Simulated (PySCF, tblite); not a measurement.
# PO₂+: changes of charge, part 3 of 3

tblite 0.8.0 and PySCF 2.14.0. Atoms count from 0. The steps go on from the part before.

## 21. Single point (PO2 radical): wavefunction

Geometry: PBE0-D3(BJ)/def2-SVP, that of another charge or spin state.

Job settings and geometry (Å):

```
{"job": {"kind": "sp", "xc": "MP2", "basis": "ma-def2-TZVP", "grid": 2}, "charge": 0, "multiplicity": 2}
O     -1.433964     0.177814    -0.013079
P      0.007406     0.101778    -0.008438
O      1.448776     0.025743    -0.003806
```

Level: wavefunction single point, frozen core, gas phase.

Log:

```text
final grid: 34344 points
cycle   1  E = -490.4843053690  dE = -2.920e-02  |g| = 7.790e-02  |ddm| = 2.567e-01
cycle   2  E = -490.4881090435  dE = -3.804e-03  |g| = 3.290e-02  |ddm| = 1.725e-01
cycle   3  E = -490.4889827685  dE = -8.737e-04  |g| = 1.793e-02  |ddm| = 5.042e-02
cycle   4  E = -490.4895183449  dE = -5.356e-04  |g| = 1.124e-02  |ddm| = 5.364e-02
cycle   5  E = -490.4897139709  dE = -1.956e-04  |g| = 6.499e-03  |ddm| = 2.435e-02
cycle   6  E = -490.4898789017  dE = -1.649e-04  |g| = 3.543e-03  |ddm| = 1.775e-02
cycle   7  E = -490.4899393080  dE = -6.041e-05  |g| = 1.070e-03  |ddm| = 1.501e-02
cycle   8  E = -490.4899433172  dE = -4.009e-06  |g| = 2.068e-04  |ddm| = 5.118e-03
cycle   9  E = -490.4899433829  dE = -6.568e-08  |g| = 4.578e-05  |ddm| = 8.262e-04
cycle  10  E = -490.4899433853  dE = -2.387e-09  |g| = 1.395e-05  |ddm| = 1.175e-04
converged SCF energy = -490.4899433853
E(HF, exact integrals) = -490.4900987672
E(MP2) = -491.1115120082
```

Run time: 3.1 s. Hardware: 1 thread of Arm Neoverse V2, shared host; peak memory 0.49 GiB.

## 22. Single point (PO2+): wavefunction

Geometry: PBE0-D3(BJ)/def2-SVP, that of another charge or spin state.

Job settings and geometry (Å):

```
{"job": {"kind": "sp", "xc": "MP2", "basis": "ma-def2-TZVP", "grid": 2}, "charge": 1, "multiplicity": 1}
O     -1.345695    -0.046029     0.139522
P      0.010127     0.394621    -0.273855
O      1.380908    -0.048725     0.083872
```

With the program's defaults for keys left out, this is: wavefunction single point, frozen core, gas phase.

Log:

```text
final grid: 34344 points
cycle   1  E = -489.8961142383  dE =  8.849e-01  |g| = 8.543e-01  |ddm| = 1.782e+00
cycle   2  E = -489.9577400154  dE = -6.163e-02  |g| = 8.311e-01  |ddm| = 1.191e+00
cycle   3  E = -490.0867163596  dE = -1.290e-01  |g| = 8.850e-02  |ddm| = 5.119e-01
cycle   4  E = -490.0889647407  dE = -2.248e-03  |g| = 2.769e-02  |ddm| = 7.460e-02
cycle   5  E = -490.0895952830  dE = -6.305e-04  |g| = 1.179e-02  |ddm| = 4.334e-02
cycle   6  E = -490.0897806897  dE = -1.854e-04  |g| = 5.009e-03  |ddm| = 2.722e-02
cycle   7  E = -490.0898137995  dE = -3.311e-05  |g| = 1.747e-03  |ddm| = 1.123e-02
cycle   8  E = -490.0898185256  dE = -4.726e-06  |g| = 5.723e-04  |ddm| = 4.862e-03
cycle   9  E = -490.0898187102  dE = -1.845e-07  |g| = 3.978e-04  |ddm| = 8.043e-04
cycle  10  E = -490.0898187618  dE = -5.168e-08  |g| = 8.064e-05  |ddm| = 3.661e-04
cycle  11  E = -490.0898187664  dE = -4.574e-09  |g| = 1.840e-05  |ddm| = 1.551e-04
converged SCF energy = -490.0898187664
E(HF, exact integrals) = -490.0899509521
E(MP2) = -490.7272653917
```

Wall time 1.7 s (1 thread of Arm Neoverse V2, shared host); peak memory 0.49 GiB.

## 23. Single point (PO₂ radical, [O]P=O): wavefunction

Geometry: PBE0-D3(BJ)/def2-SVP.

Job settings and geometry (Å):

```
{"job": {"kind": "sp", "xc": "MP2", "basis": "ma-def2-TZVP", "grid": 2}, "charge": 0, "multiplicity": 2}
O     -1.345695    -0.046029     0.139522
P      0.010127     0.394621    -0.273855
O      1.380908    -0.048725     0.083872
```

Method: wavefunction single point, frozen core, gas phase.

Log:

```text
final grid: 34344 points
cycle   1  E = -490.5255911557  dE = -3.621e-02  |g| = 8.671e-02  |ddm| = 2.732e-01
cycle   2  E = -490.5302898131  dE = -4.699e-03  |g| = 3.912e-02  |ddm| = 9.835e-02
cycle   3  E = -490.5313405201  dE = -1.051e-03  |g| = 2.107e-02  |ddm| = 3.566e-02
cycle   4  E = -490.5318241005  dE = -4.836e-04  |g| = 9.835e-03  |ddm| = 3.239e-02
cycle   5  E = -490.5319218867  dE = -9.779e-05  |g| = 2.332e-03  |ddm| = 1.566e-02
cycle   6  E = -490.5319360693  dE = -1.418e-05  |g| = 1.375e-03  |ddm| = 4.559e-03
cycle   7  E = -490.5319428900  dE = -6.821e-06  |g| = 7.474e-04  |ddm| = 3.984e-03
cycle   8  E = -490.5319452117  dE = -2.322e-06  |g| = 2.771e-04  |ddm| = 3.264e-03
cycle   9  E = -490.5319454546  dE = -2.429e-07  |g| = 1.507e-04  |ddm| = 8.802e-04
cycle  10  E = -490.5319455015  dE = -4.690e-08  |g| = 1.135e-04  |ddm| = 2.461e-04
cycle  11  E = -490.5319455296  dE = -2.807e-08  |g| = 5.937e-05  |ddm| = 2.123e-04
cycle  12  E = -490.5319455444  dE = -1.479e-08  |g| = 2.823e-05  |ddm| = 1.862e-04
cycle  13  E = -490.5319455479  dE = -3.511e-09  |g| = 1.277e-05  |ddm| = 1.001e-04
converged SCF energy = -490.5319455479
E(HF, exact integrals) = -490.5320868206
E(MP2) = -491.1388146724
```

Wall time 3.2 s (1 thread of Arm Neoverse V2, shared host); peak memory 0.49 GiB.

## 24. Changes of charge: MP2/ma-def2-TZVP

This step combines the energies above: geometries from PBE0-D3(BJ)/def2-SVP, zero-point and thermal terms from PBE0-D3(BJ)/def2-SVP.

Job settings and geometry (Å):

```
{"job": {"kind": "rx", "dirs": [-1], "geom": {"xc": "PBE0", "basis": "def2-SVP", "d3": "d3bj", "grid": 1}, "hess": 1, "level": {"xc": "MP2", "basis": "ma-def2-TZVP"}}, "charge": 1, "multiplicity": 1}
O     -1.433964     0.177814    -0.013079
P      0.007406     0.101778    -0.008438
O      1.448776     0.025743    -0.003806
```

Output (the driver's rows laid out field by field):

```text
ionisation and electron attachment, MP2/ma-def2-TZVP // PBE0-D3(BJ)/def2-SVP

row 1
  change                  reduction
  charge                  0
  multiplicity            2
  vertical_ev             9.6156
  vertical_s2             0.792
  formula                 O2P
  smiles                  [O]P=O
  kept                    yes
  pieces                  1
  point_group             C2v
  adiabatic_electronic_ev 10.3586
  adiabatic_ev            10.3928
  free_energy_ev          10.4686
  s2                      0.775
  bonds_moved             1 2 1.443 1.484; 0 1 1.443 1.484
  spin_on                 1 P 0.508; 2 O 0.246; 0 O 0.246
  charge_moved            1 P -0.585; 0 O -0.208; 2 O -0.208
  vertical_back_ev        11.1988
  relaxation_parent_ev    0.8402
  relaxation_ion_ev       0.7429
  reorganisation_ev       1.5831
```

It took 9.9 s on 1 thread of Arm Neoverse V2, shared host; peak memory 0.49 GiB.

Energy taken up on oxidation, or given off on reduction (eV; adiabatic with zero-point energy):

```csv
change,product,vertical,adiabatic,free energy,reorganisation,⟨S²⟩
reduction (multiplicity 2),[O]P=O,9.62,10.39,10.47,1.58,0.78
```

On reduction to multiplicity 2 charge changes most on P1 (-0.58 e), O0 (-0.21 e), O2 (-0.21 e); the spin sits on P1 (0.51), O2 (0.25), O0 (0.25); the bond P1–O2 goes from 1.443 to 1.484 Å.

## 25. Single point (PO₂+): HF/ma-def2-TZVP

Geometry: PBE0-D3(BJ)/def2-SVP.

Job settings and geometry (Å):

```
{"job": {"kind": "sp", "xc": "HF", "basis": "ma-def2-TZVP", "grid": 2}, "charge": 1, "multiplicity": 1}
O     -1.433964     0.177814    -0.013079
P      0.007406     0.101778    -0.008438
O      1.448776     0.025743    -0.003806
```

Log:

```text
final grid: 34344 points
cycle   1  E = -489.9802534673  dE =  9.765e-01  |g| = 8.124e-01  |ddm| = 1.853e+00
cycle   2  E = -490.0583388705  dE = -7.809e-02  |g| = 6.679e-01  |ddm| = 1.042e+00
cycle   3  E = -490.1385472338  dE = -8.021e-02  |g| = 9.323e-02  |ddm| = 4.392e-01
cycle   4  E = -490.1400190691  dE = -1.472e-03  |g| = 1.607e-02  |ddm| = 5.516e-02
cycle   5  E = -490.1401406593  dE = -1.216e-04  |g| = 4.648e-03  |ddm| = 2.142e-02
cycle   6  E = -490.1401533762  dE = -1.272e-05  |g| = 1.369e-03  |ddm| = 6.763e-03
cycle   7  E = -490.1401549949  dE = -1.619e-06  |g| = 4.470e-04  |ddm| = 3.186e-03
cycle   8  E = -490.1401551677  dE = -1.728e-07  |g| = 7.602e-05  |ddm| = 1.234e-03
cycle   9  E = -490.1401551704  dE = -2.747e-09  |g| = 5.240e-06  |ddm| = 1.435e-04
converged SCF energy = -490.1401551704
```

Run time: 0.31 s. Hardware: 1 thread of Arm Neoverse V2, shared host.

## 26. Single point (PO2 radical): HF/ma-def2-TZVP

Geometry: PBE0-D3(BJ)/def2-SVP, that of another charge or spin state.

Job settings and geometry (Å):

```
{"job": {"kind": "sp", "xc": "HF", "basis": "ma-def2-TZVP", "grid": 2}, "charge": 0, "multiplicity": 2}
O     -1.433964     0.177814    -0.013079
P      0.007406     0.101778    -0.008438
O      1.448776     0.025743    -0.003806
```

Log:

```text
final grid: 34344 points
cycle   1  E = -490.4843053690  dE = -2.920e-02  |g| = 7.790e-02  |ddm| = 2.567e-01
cycle   2  E = -490.4881090435  dE = -3.804e-03  |g| = 3.290e-02  |ddm| = 1.725e-01
cycle   3  E = -490.4889827685  dE = -8.737e-04  |g| = 1.793e-02  |ddm| = 5.042e-02
cycle   4  E = -490.4895183449  dE = -5.356e-04  |g| = 1.124e-02  |ddm| = 5.364e-02
cycle   5  E = -490.4897139709  dE = -1.956e-04  |g| = 6.499e-03  |ddm| = 2.435e-02
cycle   6  E = -490.4898789017  dE = -1.649e-04  |g| = 3.543e-03  |ddm| = 1.775e-02
cycle   7  E = -490.4899393080  dE = -6.041e-05  |g| = 1.070e-03  |ddm| = 1.501e-02
cycle   8  E = -490.4899433172  dE = -4.009e-06  |g| = 2.068e-04  |ddm| = 5.118e-03
cycle   9  E = -490.4899433829  dE = -6.568e-08  |g| = 4.578e-05  |ddm| = 8.262e-04
cycle  10  E = -490.4899433853  dE = -2.387e-09  |g| = 1.395e-05  |ddm| = 1.175e-04
converged SCF energy = -490.4899433853
```

Run time: 0.46 s. Hardware: 1 thread of Arm Neoverse V2, shared host.

## 27. Single point (PO2+): HF/ma-def2-TZVP

Geometry: PBE0-D3(BJ)/def2-SVP, that of another charge or spin state.

Job settings and geometry (Å):

```
{"job": {"kind": "sp", "xc": "HF", "basis": "ma-def2-TZVP", "grid": 2}, "charge": 1, "multiplicity": 1}
O     -1.345695    -0.046029     0.139522
P      0.010127     0.394621    -0.273855
O      1.380908    -0.048725     0.083872
```

Log:

```text
final grid: 34344 points
cycle   1  E = -489.8961142383  dE =  8.849e-01  |g| = 8.543e-01  |ddm| = 1.782e+00
cycle   2  E = -489.9577400154  dE = -6.163e-02  |g| = 8.311e-01  |ddm| = 1.191e+00
cycle   3  E = -490.0867163596  dE = -1.290e-01  |g| = 8.850e-02  |ddm| = 5.119e-01
cycle   4  E = -490.0889647407  dE = -2.248e-03  |g| = 2.769e-02  |ddm| = 7.460e-02
cycle   5  E = -490.0895952830  dE = -6.305e-04  |g| = 1.179e-02  |ddm| = 4.334e-02
cycle   6  E = -490.0897806897  dE = -1.854e-04  |g| = 5.009e-03  |ddm| = 2.722e-02
cycle   7  E = -490.0898137995  dE = -3.311e-05  |g| = 1.747e-03  |ddm| = 1.123e-02
cycle   8  E = -490.0898185256  dE = -4.726e-06  |g| = 5.723e-04  |ddm| = 4.862e-03
cycle   9  E = -490.0898187102  dE = -1.845e-07  |g| = 3.978e-04  |ddm| = 8.043e-04
cycle  10  E = -490.0898187618  dE = -5.168e-08  |g| = 8.064e-05  |ddm| = 3.661e-04
cycle  11  E = -490.0898187664  dE = -4.574e-09  |g| = 1.840e-05  |ddm| = 1.551e-04
converged SCF energy = -490.0898187664
```

It took 0.33 s on 1 thread of Arm Neoverse V2, shared host.

## 28. Single point (PO₂ radical, [O]P=O): HF/ma-def2-TZVP

Geometry: PBE0-D3(BJ)/def2-SVP.

Job settings and geometry (Å):

```
{"job": {"kind": "sp", "xc": "HF", "basis": "ma-def2-TZVP", "grid": 2}, "charge": 0, "multiplicity": 2}
O     -1.345695    -0.046029     0.139522
P      0.010127     0.394621    -0.273855
O      1.380908    -0.048725     0.083872
```

Log:

```text
final grid: 34344 points
cycle   1  E = -490.5255911557  dE = -3.621e-02  |g| = 8.671e-02  |ddm| = 2.732e-01
cycle   2  E = -490.5302898131  dE = -4.699e-03  |g| = 3.912e-02  |ddm| = 9.835e-02
cycle   3  E = -490.5313405201  dE = -1.051e-03  |g| = 2.107e-02  |ddm| = 3.566e-02
cycle   4  E = -490.5318241005  dE = -4.836e-04  |g| = 9.835e-03  |ddm| = 3.239e-02
cycle   5  E = -490.5319218867  dE = -9.779e-05  |g| = 2.332e-03  |ddm| = 1.566e-02
cycle   6  E = -490.5319360693  dE = -1.418e-05  |g| = 1.375e-03  |ddm| = 4.559e-03
cycle   7  E = -490.5319428900  dE = -6.821e-06  |g| = 7.474e-04  |ddm| = 3.984e-03
cycle   8  E = -490.5319452117  dE = -2.322e-06  |g| = 2.771e-04  |ddm| = 3.264e-03
cycle   9  E = -490.5319454546  dE = -2.429e-07  |g| = 1.507e-04  |ddm| = 8.802e-04
cycle  10  E = -490.5319455015  dE = -4.690e-08  |g| = 1.135e-04  |ddm| = 2.461e-04
cycle  11  E = -490.5319455296  dE = -2.807e-08  |g| = 5.937e-05  |ddm| = 2.123e-04
cycle  12  E = -490.5319455444  dE = -1.479e-08  |g| = 2.823e-05  |ddm| = 1.862e-04
cycle  13  E = -490.5319455479  dE = -3.511e-09  |g| = 1.277e-05  |ddm| = 1.001e-04
converged SCF energy = -490.5319455479
```

Run time: 0.51 s. Hardware: 1 thread of Arm Neoverse V2, shared host.

## 29. Changes of charge: HF/ma-def2-TZVP

This step combines the energies above: geometries from PBE0-D3(BJ)/def2-SVP, zero-point and thermal terms from PBE0-D3(BJ)/def2-SVP.

Job settings and geometry (Å):

```
{"job": {"kind": "rx", "dirs": [-1], "geom": {"xc": "PBE0", "basis": "def2-SVP", "d3": "d3bj", "grid": 1}, "hess": 1, "level": {"xc": "HF", "basis": "ma-def2-TZVP"}}, "charge": 1, "multiplicity": 1}
O     -1.433964     0.177814    -0.013079
P      0.007406     0.101778    -0.008438
O      1.448776     0.025743    -0.003806
```

Output (the driver's rows laid out field by field):

```text
ionisation and electron attachment, HF/ma-def2-TZVP // PBE0-D3(BJ)/def2-SVP

row 1
  change                  reduction
  charge                  0
  multiplicity            2
  vertical_ev             9.5182
  vertical_s2             0.792
  formula                 O2P
  smiles                  [O]P=O
  kept                    yes
  pieces                  1
  point_group             C2v
  adiabatic_electronic_ev 10.6612
  adiabatic_ev            10.6954
  free_energy_ev          10.7712
  s2                      0.775
  bonds_moved             1 2 1.443 1.484; 0 1 1.443 1.484
  spin_on                 1 P 0.508; 2 O 0.246; 0 O 0.246
  charge_moved            1 P -0.585; 0 O -0.208; 2 O -0.208
  vertical_back_ev        12.0309
  relaxation_parent_ev    1.3697
  relaxation_ion_ev       1.1429
  reorganisation_ev       2.5126
```

Run time: 1.7 s. Hardware: 1 thread of Arm Neoverse V2, shared host.

Energy taken up on oxidation, or given off on reduction (eV; adiabatic with zero-point energy):

```csv
change,product,vertical,adiabatic,free energy,reorganisation,⟨S²⟩
reduction (multiplicity 2),[O]P=O,9.52,10.70,10.77,2.51,0.78
```

On reduction to multiplicity 2 charge changes most on P1 (-0.58 e), O0 (-0.21 e), O2 (-0.21 e); the spin sits on P1 (0.51), O2 (0.25), O0 (0.25); the bond P1–O2 goes from 1.443 to 1.484 Å.

## 30. Results

The summary covers parts 1 to 3.

| quantity | value |
| --- | --- |
| strongest single infrared mode (GFN2-xTB) | 1654 cm⁻¹, 243 km/mol |
| zero-point energy (GFN2-xTB) | 4.9 kcal/mol |
| point group | Dinfh |
| rotational constants (main isotopes) | 7.58, 7.58 GHz |
| energy given off on adding an electron (PBE0-D3(BJ)/ma-def2-TZVP) | vertical 10.03 eV, adiabatic 10.92 eV |
| energy given off on adding an electron (CCSD(T)/ma-def2-TZVP) | vertical 9.71 eV, adiabatic 10.61 eV |
| energy given off on adding an electron (MP2/ma-def2-TZVP) | vertical 9.62 eV, adiabatic 10.39 eV |
| energy given off on adding an electron (HF/ma-def2-TZVP) | vertical 9.52 eV, adiabatic 10.70 eV |

In words: No mode is imaginary among the 4: a minimum at this level. The strongest single mode, at 1654 cm⁻¹, moves mainly P1. GFN2-xTB is a fitted tight-binding method: band positions and strengths are rough. Its intensities can rank the bands wrongly. Relaxing lowered the energy by 0.103 eV in 2 steps; the close pair that moved most is P1–O2, from 1.408 to 1.443 Å (PBE0/def2-SVP). At PBE0-D3(BJ)/ma-def2-TZVP, relaxation with the zero-point term after reduction moves the energy given off from 10.03 eV (vertical) to 10.92 eV (adiabatic, with zero-point energy).
